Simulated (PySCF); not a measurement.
An unknown gives this computed stick spectrum. Method used: TDDFT CAM-B3LYP/def2-SVPD, vertical, gas phase, core orbitals frozen in the response (PySCF 2.14.0, density-fitted response routines). Geometries: GFN2-xTB, one conformer each.

```json
{"state": "S1", "ν̃ (cm⁻¹)": "57480", "f": "0.045", "main configurations (H = HOMO, L = LUMO)": "H→L (68%), H-1→L (9%)"}
{"state": "S2", "ν̃ (cm⁻¹)": "58940", "f": "0.095", "main configurations (H = HOMO, L = LUMO)": "H-1→L+1 (42%), H→L+1 (34%), H→L (14%)"}
{"state": "S3", "ν̃ (cm⁻¹)": "60240", "f": "0.011", "main configurations (H = HOMO, L = LUMO)": "H-1→L (56%), H-1→L+1 (11%), H→L+3 (10%)"}
{"state": "S4", "ν̃ (cm⁻¹)": "61440", "f": "0.356", "main configurations (H = HOMO, L = LUMO)": "H→L+1 (56%), H-1→L+1 (29%)"}
{"state": "S5", "ν̃ (cm⁻¹)": "64640", "f": "0.0095", "main configurations (H = HOMO, L = LUMO)": "H→L+2 (72%), H→L+3 (9%)"}
{"state": "S6", "ν̃ (cm⁻¹)": "67120", "f": "0.0012", "main configurations (H = HOMO, L = LUMO)": "H→L+3 (64%), H→L+2 (12%)"}
{"state": "S7", "ν̃ (cm⁻¹)": "68140", "f": "0.013", "main configurations (H = HOMO, L = LUMO)": "H-2→L+1 (66%), H-1→L+1 (10%), H-3→L+1 (8%)"}
{"state": "S8", "ν̃ (cm⁻¹)": "69440", "f": "0.0020", "main configurations (H = HOMO, L = LUMO)": "H-1→L+2 (55%), H-1→L (15%)"}
```

**Question.** Which candidate is it?
A. `CCCCC=O`
B. `C=COC(C)C`
C. `C=CC(C)(C)O`

**Answer.** C. Its S1, at 7.13 eV, is the highest among the candidates; the nearest of the others has S1 at 6.57 eV. S1 is HOMO→LUMO (68%), HOMO-1→LUMO (9%). Löwdin shares by element: HOMO carbon 73% or more, oxygen 6% (atoms not listed hold the other 21%); LUMO carbon 25% or more, oxygen 14%, hydrogen 10% or more (atoms not listed hold the other 52%). At the same level the other candidates give, for their lowest levels:
- `CCCCC=O`: 4.39 eV (f 0.000); 7.22 eV (f 0.020); 8.07 eV (f 0.064); 8.24 eV (f 0.001); 8.31 eV (f 0.003); T1 3.78 eV; HOMO -8.93, LUMO 0.56 eV
- `C=COC(C)C`: 6.57 eV (f 0.032); 6.93 eV (f 0.134); 7.10 eV (f 0.119); 7.51 eV (f 0.014); 7.91 eV (f 0.035); T1 4.45 eV; HOMO -8.02, LUMO 1.38 eV

Conformer computed: `[CH2:1]=[CH:2][C:3]([CH3:4])([CH3:5])[OH:6]`: C1–C2–C3–C4 111°, H–O6–C3–C2 -61°.
Triplets come from the Tamm–Dancoff approximation.

Timing: 3 timed runs behind this (TDDFT CAM-B3LYP/def2-SVPD; inputs of 16 atoms) needed 36 to 60 s of wall time each, on one thread of Arm Neoverse N1 (where recorded). Some hosts were shared, so the times are rough.
